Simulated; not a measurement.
Input file:

```yaml
crystal:
  periodic: [false, false, false]
  atoms:
    - {symbol: In, position_ang: [0.000000, 0.000000, 0.000000]}
    - {symbol: H, position_ang: [0.000000, 0.000000, 1.849800]}
basis:
  gaussian: {orbitals: def2-SVPD}
total_charge: 1
magnetization: {spin_polarized: false, initial_magnetization: 1}
correlation: {active_space: {window: {electrons: 7, orbitals: 4}}}
output: {forces: true}
```

```sh
$ dft run in.yaml --threads 1 --pin off --events-out ev --progress --plain --max-ram 2393MiB
```

Log:

```
505 factors; integrals over basis functions are off by at most 2.5e-4 eV
mean field evaluation 1: about -5156.4360 eV, gradient 5.1e0 eV
mean field evaluation 2: about -5156.4406 eV, gradient 5.1e0 eV
mean field evaluation 4: about -5156.6944 eV, gradient 5.3e-1 eV
mean field evaluation 8: about -5156.6987 eV, gradient 2.7e-1 eV
mean field evaluation 16: about -5156.7092 eV, gradient 1.9e-6 eV
mean field -5156.70918345 eV, -189.5055671488 hartree, gradient 1.9e-6 eV, S^2 0.750000; 0 other end points of the search recorded, 0 dependent functions left out
reference -5156.70918345 eV, -189.5055671488 hartree; 11, 10 occupied and 29, 30 virtual orbitals, 505 factors
state -5156.70918345 eV, -189.5055671488 hartree
the calculation of the forces begins
Total energy: -5156.70918345 eV, -189.5055671488 hartree
Atom 0 at     0.000000     0.000000     0.000000 Å, force     0.000000     0.000000     0.817520 eV/Å
Atom 1 at     0.000000     0.000000     1.849800 Å, force    -0.000000    -0.000000    -0.817520 eV/Å
Dipole moment:    -0.000000    -0.000000    -0.083822 e Å
```

Forces (eV/Å):
```
In   0.000  0.000  0.818
H    0.000  0.000 -0.818
```

Ran on 1 thread of Arm Neoverse V1, shared host: 1.3 s wall, 0.08 GiB peak host memory.
